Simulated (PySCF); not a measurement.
Compound: C3H5O (doublet state).
Cartesian coordinates in Å at the GFN2-xTB level; atoms count from 1:
```xyz
9
C3H5O angstrom
C      1.3644   -0.0704   -0.0063
C      0.0506    0.4311   -0.2801
C     -1.1741   -0.3077    0.1561
O     -0.7619    0.8493    0.8000
H      1.5782   -0.5315    0.9380
H      2.1510    0.0601   -0.7206
H     -0.0624    1.0330   -1.1792
H     -2.0716   -0.2281   -0.4481
H     -1.0607   -1.2297    0.7151
```

The hyperfine couplings belong to this conformer and change with its torsions.

The species is `[CH2][C@H]1CO1` [radical].

The calculation used UKS B3LYP, pcH-1 on C H O, non-relativistic, mean-field spin-orbit, GIAO (PySCF 2.14.0). One conformer (not necessarily the lowest) at the GFN2-xTB geometry, without solvent, vibrations or thermal averaging. The geometry wasn't refined by DFT: couplings that depend on bond lengths, twists or pyramidal angles can differ widely from those at the functional's own minimum. Stability of the SCF solution: not tested.

The Mulliken spin populations are largest on C1 (+1.00), C3 (+0.12), C2 (-0.11) and O4 (+0.07). No atom but C1 exceeds +0.15. The positive populations add up to 1.20 and the negative ones to -0.20, together 2S = 1. The angles at C1 add up to 359.9°, so it is planar; its axial dipolar tensor and the negative couplings of its protons fit spin in a p orbital normal to that plane.

(1) Find Q in a(H) = Q·ρ(C) for the protons on the planar carbons that carry spin.

Answers

(1) 
| H | C | ρ(C) | a(H) (G) | a/ρ (G) |
| --- | --- | --- | --- | --- |
| H5 | C1 | +1.005 | -21.02 | -20.9 |
| H6 | C1 | +1.005 | -21.28 | -21.2 |

These protons share one ρ (within 0.01), so their mean ratio, Q = -21.1 G, is no test of linearity. In every row coupling and population have opposite signs.

Couplings in gauss use g_iso = 2.0028.

Run time: the PySCF run behind this (9 atoms in its input) took 9.9 s (wall time) on one thread of Arm Neoverse V2, with a peak memory of 0.53 GiB. The host was shared, so the time is rough.
